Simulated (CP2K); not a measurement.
# AM1 run of Si2H6 (disilane)

Aim: the energy change on altering one bond length of Si2H6 (disilane) at AM1, from 2 runs. 

The results are computed with CP2K 2026.2.

4 further runs of the same task are left out: 2 that didn't finish, 2 set aside as unsound or not needed.

### Step 1. The structure to begin with

The species is Si2H6 (8 atoms), meant as a singlet with charge 0. As SMILES, `[SiH3][SiH3]`. The shape is that of a PBE0-D4/def2-TZVP optimisation.

Bond lengths: Si1–Si2 2.338 Å, Si1–H3 1.488 Å, Si1–H4 1.488 Å, Si1–H5 1.488 Å, Si2–H6 1.488 Å, Si2–H7 1.488 Å, Si2–H8 1.488 Å. Some angles: Si1–Si2–H6 110.3°, Si1–Si2–H7 110.3°, Si1–Si2–H8 110.3°, Si2–Si1–H3 110.3°, Si2–Si1–H4 110.3°, Si2–Si1–H5 110.3°, H6–Si2–H7 108.7°, H6–Si2–H8 108.7°, H7–Si2–H8 108.7°, H3–Si1–H4 108.7°.

### Step 2. A single-point energy at AM1

File qs.inp:

```
&GLOBAL
 PROJECT qs
 RUN_TYPE ENERGY
 PRINT_LEVEL MEDIUM
&END

&FORCE_EVAL
 METHOD QUICKSTEP
 &DFT
  &QS
   METHOD AM1
   EPS_DEFAULT 1.0E-10
   &SE
    &COULOMB
     CUTOFF [angstrom] 50
     RC_RANGE [angstrom] 0
    &END
    &EXCHANGE
     CUTOFF [angstrom] 50
     RC_RANGE [angstrom] 0
    &END
   &END
  &END
  &POISSON
   PERIODIC NONE
   POISSON_SOLVER ANALYTIC
  &END
  &SCF
   SCF_GUESS ATOMIC
   EPS_SCF 1.0E-06
   MAX_SCF 30
   &OT
    MINIMIZER CG
    PRECONDITIONER FULL_SINGLE_INVERSE
   &END
   &OUTER_SCF
    EPS_SCF 1.0E-06
    MAX_SCF 8
   &END
  &END
  &PRINT
   &MOMENTS
    PERIODIC F
    REFERENCE COM
    MAX_MOMENT 1
   &END
   &MO_CUBES
    NLUMO 1
    NHOMO -1
    WRITE_CUBE F
   &END
   &HIRSHFELD OFF
   &END
  &END
 &END
 &SUBSYS
  &CELL
   ABC 10.4 11.3 11.6
   PERIODIC NONE
  &END
  &COORD
   UNIT bohr
   Si    -0.6434517     0.9263437    -1.8989858
   Si     0.6869154    -0.9531779     1.8727186
   H      1.5758426     1.7918383    -3.3918694
   H     -2.1030762    -0.9144385    -3.4428920
   H     -2.2827892     3.1446932    -1.3566344
   H      2.1523981     0.8855257     3.4134123
   H      2.3207727    -3.1756848     1.3303672
   H     -1.5325679    -1.8126253     3.3686258
  &END
  &TOPOLOGY
   &CENTER_COORDINATES
   &END
  &END
 &END
&END
```

Launch:

```bash
OMP_NUM_THREADS=1 cp2k.psmp -i qs.inp -o qs.out
```

Log:

```text
CP2K| version string:                                       CP2K version 2026.2
 CP2K| Input file name                                                    qs.inp

 GLOBAL| Basis set file name                                           BASIS_SET
 GLOBAL| Potential file name                                           POTENTIAL
 GLOBAL| Coordinate file name                                      __STD_INPUT__
 GLOBAL| Method name                                                        CP2K
 GLOBAL| Project name                                                         qs
 GLOBAL| Run type                                                         ENERGY
 GLOBAL| FFT library                                                       FFTW3
 GLOBAL| Diagonalization library                                       ScaLAPACK
 GLOBAL| Global print level                                               MEDIUM
 GLOBAL| Total number of message passing processes                             1
 GLOBAL| Number of threads for this process                                    1
 GLOBAL| CPU model name                                                  UNKNOWN

 CELL| Volume [angstrom^3]:                                          1363.232000
 CELL| Vector a [angstrom]:      10.400     0.000     0.000   |a| =    10.400000
 CELL| Vector b [angstrom]:       0.000    11.300     0.000   |b| =    11.300000
 CELL| Vector c [angstrom]:       0.000     0.000    11.600   |c| =    11.600000
 CELL| Angle (b,c), alpha [degree]:                                    90.000000
 CELL| Angle (a,c), beta  [degree]:                                    90.000000
 CELL| Angle (a,b), gamma [degree]:                                    90.000000
 CELL| Numerically orthorhombic:                                             YES
 CELL| Periodicity                                                          NONE

 GENERATE|  Preliminary Number of Bonds generated:                             0
 GENERATE|  Achieved consistency in connectivity generation.

                                   2008 - 2015

 SEMIEMPIRICAL|                             Coulomb Integral cutoff/taper values
 SEMIEMPIRICAL| Cutoff [a.u.]                                             94.486
 SEMIEMPIRICAL| Taper  [a.u.]                                             94.486
 SEMIEMPIRICAL| Range  [a.u.]                                              0.000

 SEMIEMPIRICAL|                            Exchange Integral cutoff/taper values
 SEMIEMPIRICAL| Cutoff [a.u.]                                             94.486
 SEMIEMPIRICAL| Taper  [a.u.]                                             94.486
 SEMIEMPIRICAL| Range  [a.u.]                                              0.000

 ATOMIC KIND INFORMATION

  1. Atomic kind: Si                                    Number of atoms:       2

     Orbital Basis Set                                            Silicon_STO-6G

       Number of orbital shell sets:                                           2
       Number of orbital shells:                                               2
       Number of primitive Cartesian functions:                               12
       Number of Cartesian basis functions:                                    4
       Number of spherical basis functions:                                    4
       Norm type:                                                              2

     AE Potential information for                                        Silicon
       Gaussian exponent of the core charge distribution:               1.623245
       Electronic configuration (s p d ...):                       2   2   0   0

  2. Atomic kind: H                                     Number of atoms:       6

     Orbital Basis Set                                           Hydrogen_STO-6G

       Number of orbital shell sets:                                           1
       Number of orbital shells:                                               1
       Number of primitive Cartesian functions:                                6
       Number of Cartesian basis functions:                                    1
       Number of spherical basis functions:                                    1
       Norm type:                                                              2

     AE Potential information for                                       Hydrogen
       Gaussian exponent of the core charge distribution:              12.500000
       Electronic configuration (s p d ...):                       1   0   0   0

 MOLECULE KIND INFORMATION

 All atoms are their own molecule, skipping detailed information

 TOTAL NUMBERS AND MAXIMUM NUMBERS

  Total number of            - Atomic kinds:                                   2
                             - Atoms:                                          8
                             - Shell sets:                                    10
                             - Shells:                                        10
                             - Primitive Cartesian functions:                 60
                             - Cartesian basis functions:                     14
                             - Spherical basis functions:                     14

  Maximum angular momentum of the orbital basis functions:                     1

 MODULE QUICKSTEP: ATOMIC COORDINATES IN ANGSTROM

   Atom Kind Element         X             Y             Z       Z(eff)     Mass
      1    1 Si   14      4.849450      6.148400      4.802900   4.0000  28.0855
      2    1 Si   14      5.553450      5.153800      6.798800   4.0000  28.0855
      3    2 H     1      6.023850      6.606400      4.012900   1.0000   1.0079
      4    2 H     1      4.077050      5.174300      3.985900   1.0000   1.0079
      5    2 H     1      3.981950      7.322300      5.089900   1.0000   1.0079
      6    2 H     1      6.328950      6.126800      7.614100   1.0000   1.0079
      7    2 H     1      6.418050      3.977700      6.511800   1.0000   1.0079
      8    2 H     1      4.378950      4.699000      7.590400   1.0000   1.0079

 SCF PARAMETERS         Density guess:                                    ATOMIC
                        --------------------------------------------------------
                        max_scf:                                              30
                        max_scf_history:                                       0
                        max_diis:                                              4
                        --------------------------------------------------------
                        eps_scf:                                        1.00E-06
                        eps_scf_history:                                0.00E+00
                        eps_diis:                                       0.00E+00
                        eps_eigval:                                     1.00E-05
                        --------------------------------------------------------
                        level_shift [a.u.]:                             0.000000
                        --------------------------------------------------------
                        Outer loop SCF in use
                        No variables optimised in outer loop
                        eps_scf                                         1.00E-06
                        max_scf                                                8
                        No outer loop optimization
                        step_size                                       5.00E-01

 PW_GRID| Information for grid number                                          1
 PW_GRID| Cutoff [a.u.]                                                      1.0
 PW_GRID| spherical cutoff:                                                   NO
 PW_GRID|   Bounds   1             -4       4                Points:           9
 PW_GRID|   Bounds   2             -4       4                Points:           9
 PW_GRID|   Bounds   3             -4       4                Points:           9
 PW_GRID| Volume element (a.u.^3)   12.62         Volume (a.u.^3)      9199.5457
 PW_GRID| Grid span                                                    FULLSPACE

 POISSON| Solver                                                        ANALYTIC
 POISSON| Periodicity                                                       NONE

 Extrapolation method: initial_guess

 Number of electrons:                                                         14
 Number of occupied orbitals:                                                  7
 Number of molecular orbitals:                                                 7

 Number of orbital functions:                                                 14
 Number of independent orbital functions:                                     14

 SCF WAVEFUNCTION OPTIMIZATION

  ----------------------------------- OT ---------------------------------------
  Minimizer      : CG                  : conjugate gradient
  Preconditioner : FULL_SINGLE_INVERSE : inversion of
                                         H + eS - 2*(Sc)(c^T*H*c+const)(Sc)^T
  Precond_solver : DEFAULT
  Line search    : 2PNT                : 2 energies, one gradient
  stepsize       :    0.08000000                  energy_gap     :    0.08000000
  eps_taylor     :   0.10000E-15                  max_taylor     :             4
  ----------------------------------- OT ---------------------------------------

  Step     Update method      Time    Convergence         Total energy    Change
  ------------------------------------------------------------------------------
     1 OT CG       0.80E-01    0.0     0.20051922        -7.3258520724 -7.33E+00
     - OT LS       0.32E+00    0.0                       -7.6446621635
     2 OT CG       0.32E+00    0.0     0.25964727        -8.1288848074 -8.03E-01
     - OT LS       0.12E+00    0.0                       -7.4291461200
     3 OT CG       0.12E+00    0.0     0.23840307        -8.2679938636 -1.39E-01
     - OT LS       0.75E-01    0.0                       -8.3336684977
     4 OT CG       0.75E-01    0.0     0.23678676        -8.3708834149 -1.03E-01
     - OT LS       0.17E+00    0.0                       -8.6923326627
     5 OT CG       0.17E+00    0.0     0.19235048        -8.7288114175 -3.58E-01
     - OT LS       0.88E-01    0.0                       -8.7416414326
     6 OT CG       0.88E-01    0.0     0.19707022        -8.8170392370 -8.82E-02
     - OT LS       0.10E+00    0.0                       -9.0103530457
     7 OT CG       0.10E+00    0.0     0.08815026        -9.0090285257 -1.92E-01
     - OT LS       0.15E+00    0.0                       -9.0513383016
     8 OT CG       0.15E+00    0.0     0.07835173        -9.0557946475 -4.68E-02
     - OT LS       0.11E+00    0.0                       -9.0832647046
     9 OT CG       0.11E+00    0.0     0.04895948        -9.0887043466 -3.29E-02
     - OT LS       0.15E+00    0.0                       -9.1049776396
    10 OT CG       0.15E+00    0.0     0.03895449        -9.1061237522 -1.74E-02
     - OT LS       0.19E+00    0.0                       -9.1195077418
    11 OT CG       0.19E+00    0.0     0.03527159        -9.1200545561 -1.39E-02
     - OT LS       0.13E+00    0.0                       -9.1263537419
    12 OT CG       0.13E+00    0.0     0.02711312        -9.1279495751 -7.90E-03
     - OT LS       0.15E+00    0.0                       -9.1332716034
    13 OT CG       0.15E+00    0.0     0.02047225        -9.1333582888 -5.41E-03
     - OT LS       0.17E+00    0.0                       -9.1368626889
    14 OT CG       0.17E+00    0.0     0.01661179        -9.1369243049 -3.57E-03
     - OT LS       0.15E+00    0.0                       -9.1388976696
    15 OT CG       0.15E+00    0.0     0.01286940        -9.1389486367 -2.02E-03
     - OT LS       0.12E+00    0.0                       -9.1399089719
    16 OT CG       0.12E+00    0.0     0.00789493        -9.1399517036 -1.00E-03
     - OT LS       0.16E+00    0.0                       -9.1404127884
    17 OT CG       0.16E+00    0.0     0.00609157        -9.1404365106 -4.85E-04
     - OT LS       0.13E+00    0.0                       -9.1406678396
    18 OT CG       0.13E+00    0.0     0.00436323        -9.1406775121 -2.41E-04
     - OT LS       0.14E+00    0.0                       -9.1408036120
    19 OT CG       0.14E+00    0.0     0.00276676        -9.1408036684 -1.26E-04
     - OT LS       0.16E+00    0.0                       -9.1408617767
    20 OT CG       0.16E+00    0.0     0.00228233        -9.1408630519 -5.94E-05
     - OT LS       0.14E+00    0.0                       -9.1408981181
    21 OT CG       0.14E+00    0.0     0.00177787        -9.1408987482 -3.57E-05
     - OT LS       0.16E+00    0.0                       -9.1409226615
    22 OT CG       0.16E+00    0.0     0.00115566        -9.1409229200 -2.42E-05
     - OT LS       0.13E+00    0.0                       -9.1409314484
    23 OT CG       0.13E+00    0.0     0.00087433        -9.1409316862 -8.77E-06
     - OT LS       0.15E+00    0.0                       -9.1409372635
    24 OT CG       0.15E+00    0.0     0.00071578        -9.1409373339 -5.65E-06
     - OT LS       0.17E+00    0.0                       -9.1409416239
    25 OT CG       0.17E+00    0.0     0.00055730        -9.1409417012 -4.37E-06
     - OT LS       0.14E+00    0.0                       -9.1409435892
    26 OT CG       0.14E+00    0.0     0.00038454        -9.1409437583 -2.06E-06
     - OT LS       0.12E+00    0.0                       -9.1409446330
    27 OT CG       0.12E+00    0.0     0.00024070        -9.1409446431 -8.85E-07
     - OT LS       0.15E+00    0.0                       -9.1409450479
    28 OT CG       0.15E+00    0.0     0.00016658        -9.1409450597 -4.17E-07
     - OT LS       0.14E+00    0.0                       -9.1409452445
    29 OT CG       0.14E+00    0.0     0.00012283        -9.1409452455 -1.86E-07
     - OT LS       0.14E+00    0.0                       -9.1409453516
    30 OT CG       0.14E+00    0.0     0.00009514        -9.1409453519 -1.06E-07

  Leaving inner SCF loop after reaching    30 steps.

  Core-core repulsion energy [eV]:                            435.76949823092582
  Core Hamiltonian energy [eV]:                              -335.63700288036256
  Two-electron integral energy [eV]:                         -697.74053626369653
  Electronic energy [eV]:                                    -684.50727101221082

  Total energy [eV]:                                         -248.73777278128500

  Atomic reference energy [eV]:                               249.33865405265340
  Heat of formation [kcal/mol]:                                13.85665239754311

  outer SCF iter =    1 RMS gradient =   0.95E-04 energy =         -9.1409453519

  ----------------------------------- OT ---------------------------------------
  Minimizer      : CG                  : conjugate gradient
  Preconditioner : FULL_SINGLE_INVERSE : inversion of
                                         H + eS - 2*(Sc)(c^T*H*c+const)(Sc)^T
  Precond_solver : DEFAULT
  Line search    : 2PNT                : 2 energies, one gradient
  stepsize       :    0.08000000                  energy_gap     :    0.08000000
  eps_taylor     :   0.10000E-15                  max_taylor     :             4
  ----------------------------------- OT ---------------------------------------

  Step     Update method      Time    Convergence         Total energy    Change
  ------------------------------------------------------------------------------
     1 OT CG       0.80E-01    0.0     0.00017616        -9.1409454264 -7.45E-08
     - OT LS       0.32E+00    0.0                       -9.1409456495
     2 OT CG       0.32E+00    0.0     0.00006526        -9.1409460763 -6.50E-07
     - OT LS       0.60E+00    0.0                       -9.1409461740
     3 OT CG       0.60E+00    0.0     0.00001731        -9.1409462009 -1.25E-07
     - OT LS       0.58E+00    0.0                       -9.1409462093
     4 OT CG       0.58E+00    0.0     0.00000376        -9.1409462093 -8.46E-09
     - OT LS       0.65E+00    0.0                       -9.1409462098
     5 OT CG       0.65E+00    0.0     0.00000117        -9.1409462098 -4.50E-10
     - OT LS       0.67E+00    0.0                       -9.1409462098
     6 OT CG       0.67E+00    0.0     0.00000059        -9.1409462098 -4.48E-11

  *** SCF run converged in     6 steps ***

  Core-core repulsion energy [eV]:                            435.76949823092582
  Core Hamiltonian energy [eV]:                              -335.67787276003963
  Two-electron integral energy [eV]:                         -697.65884319702104
  Electronic energy [eV]:                                    -684.50729435855010

  Total energy [eV]:                                         -248.73779612762431

  Atomic reference energy [eV]:                               249.33865405265340
  Heat of formation [kcal/mol]:                                13.85611401812602

  outer SCF iter =    2 RMS gradient =   0.59E-06 energy =         -9.1409462098
  outer SCF loop converged in   2 iterations or   70 steps

 POPULATION ANALYSIS

  # Atom   Element   Kind        Atomic population                    Net charge
       1      Si        1                 3.679146                      0.320854
       2      Si        1                 3.679124                      0.320876
       3      H         2                 1.106947                     -0.106947
       4      H         2                 1.106955                     -0.106955
       5      H         2                 1.106955                     -0.106955
       6      H         2                 1.106967                     -0.106967
       7      H         2                 1.106946                     -0.106946
       8      H         2                 1.106961                     -0.106961
 # Total charge                          14.000000                     -0.000000

 SE_DIPOLE| Dipole type                                             non-periodic
 SE_DIPOLE| Moment [a.u.]          -0.00000042       0.00000108       0.00000079
 SE_DIPOLE| Moment [Debye]         -0.00000106       0.00000275       0.00000200
 SE_DIPOLE| Derivative [a.u.]       0.00000000       0.00000000       0.00000000

 *** WARNING in qs_scf_post_se.F:140 :: Printing of MO cube files not ***
 *** implemented for Semi-Empirical method.                           ***

 ENERGY| Total FORCE_EVAL ( QS ) energy [hartree]             -9.140946209822900

 MEMORY| Estimated peak process memory [MiB]                                 135

 -------------------------------------------------------------------------------
 ----                             MULTIGRID INFO                            ----
 -------------------------------------------------------------------------------
 total grid count     :           342              cutoff [a.u.]            1.00

 -------------------------------------------------------------------------------
 -                                                                             -
 -                                T I M I N G                                  -
 -                                                                             -
 -------------------------------------------------------------------------------
 SUBROUTINE                       CALLS  ASD         SELF TIME        TOTAL TIME
                                MAXIMUM       AVERAGE  MAXIMUM  AVERAGE  MAXIMUM
 CP2K                                 1  1.0    0.003    0.003    0.355    0.355
 qs_energies                          1  2.0    0.000    0.000    0.349    0.349
 scf_env_do_scf                       1  3.0    0.000    0.000    0.346    0.346
 scf_env_do_scf_inner_loop           70  4.0    0.004    0.004    0.337    0.337
 qs_scf_new_mos                      70  5.0    0.000    0.000    0.299    0.299
 qs_scf_loop_do_ot                   70  6.0    0.000    0.000    0.299    0.299
 ot_scf_mini                         70  7.0    0.000    0.000    0.277    0.277
 dbcsr_multiply_generic             934 10.0    0.017    0.017    0.259    0.259
 ot_mini                             70  8.0    0.000    0.000    0.141    0.141
 qs_ot_get_derivative                36  9.0    0.000    0.000    0.125    0.125
 make_m2s                          1868 11.0    0.008    0.008    0.105    0.105
 qs_ot_get_p                         72  7.9    0.000    0.000    0.097    0.097
 qs_ot_get_derivative_diag           29 10.0    0.000    0.000    0.083    0.083
 multiply_cannon                    934 11.0    0.046    0.046    0.074    0.074
 make_images                       1868 12.0    0.021    0.021    0.056    0.056
 -------------------------------------------------------------------------------

 -------------------------------------------------------------------------------
```

Wall time 0.6 s (1 thread of Arm Neoverse V1, shared host).

(Continued in part 2 of 2.)
